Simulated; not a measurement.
Input file for the program: R-CCSD(T)/aug-cc-pVDZ on CH3F (SMILES CF) with ghost functions, monomers drawn apart or pushed together.

Input:
```yaml
crystal:
  periodic: [false, false, false]
  atoms:
    - {symbol: C, position_ang: [0.65111458, 0.29137653, 3.92412371]}
    - {symbol: F, position_ang: [-0.64259125, 0.67502788, 3.56351339]}
    - {symbol: H, position_ang: [0.58645375, -0.61599969, 4.52548797]}
    - {symbol: H, position_ang: [1.22298143, 0.10944580, 3.01556477]}
    - {symbol: H, position_ang: [1.10003618, 1.09727342, 4.50562954]}
basis:
  gaussian:
    orbitals: aug-cc-pVDZ
    ghost_atoms:
      - {symbol: C, position_ang: [-0.23193803, 0.52333371, 0.46189493]}
      - {symbol: F, position_ang: [1.06119503, 0.13771344, 0.82245860]}
      - {symbol: H, position_ang: [-0.80462488, 0.70245050, 1.37047248]}
      - {symbol: H, position_ang: [-0.16614723, 1.43274568, -0.13618579]}
      - {symbol: H, position_ang: [-0.68070591, -0.28023883, -0.12286077]}
magnetization: {spin_polarized: false}
correlation: {method: ccsd_t, electrons: outside_noble_gas}
scf: {lower_state_search: off}
```

The log:

```
WARN dft: RAYON_NUM_THREADS=2 ignored (pool sized by the plan → 2); use --threads N
Functional definition: HF
these checks for a lower state are left out or cut short: stability, starts, cluster_reference, orbital_swaps, neighbouring_geometries, increment
integrals: 0.33 GiB planned
1199 factors; integrals over basis functions are off by at most 8.4e-4 eV
mean field: 0.32 GiB planned
mean field evaluation 1: about -3783.0126 eV, gradient 2.1e1 eV
mean field evaluation 2: about -3783.0130 eV, gradient 2.1e1 eV
mean field evaluation 4: about -3783.9357 eV, gradient 2.4e0 eV
mean field evaluation 8: about -3783.9495 eV, gradient 9.2e-2 eV
mean field -3783.94954312 eV, -139.0575808564 hartree, gradient 1.4e-6 eV, S^2 0.000000; 0 other end points of the search recorded, 0 dependent functions left out
2 core orbitals not correlated
reference -3783.94954312 eV, -139.0575808564 hartree; 7, 7 occupied and 137, 137 virtual orbitals, 1199 factors
second order -9.80184190 eV of doubles, -0.00000000 eV of singles
coupled cluster: 1.00 GiB planned
cycle   1  -10.06097740 eV  change   -2.6e-1 eV  update   7.1e-2
cycle   2  -10.29690373 eV  change   -2.4e-1 eV  update   2.0e-2
cycle   3  -10.36067142 eV  change   -6.4e-2 eV  update   9.5e-3
cycle   4  -10.35847563 eV  change    2.2e-3 eV  update   1.6e-3
cycle   5  -10.35795378 eV  change    5.2e-4 eV  update   6.1e-4
cycle   6  -10.35822480 eV  change   -2.7e-4 eV  update   1.6e-4
cycle   7  -10.35823376 eV  change   -9.0e-6 eV  update   5.1e-5
cycle   8  -10.35821429 eV  change    1.9e-5 eV  update   1.6e-5
cycle   9  -10.35821526 eV  change   -9.7e-7 eV  update   5.2e-6
perturbative correction -0.25515096 eV, -0.0093766248 hartree
Total energy: -3794.56290934 eV, -139.4476148710 hartree
Checks for a lower state left out: stability, starts, cluster_reference, orbital_swaps, neighbouring_geometries, increment
```

The calculation finished and met its thresholds.

Cost: about 23 core-seconds (a rough figure).
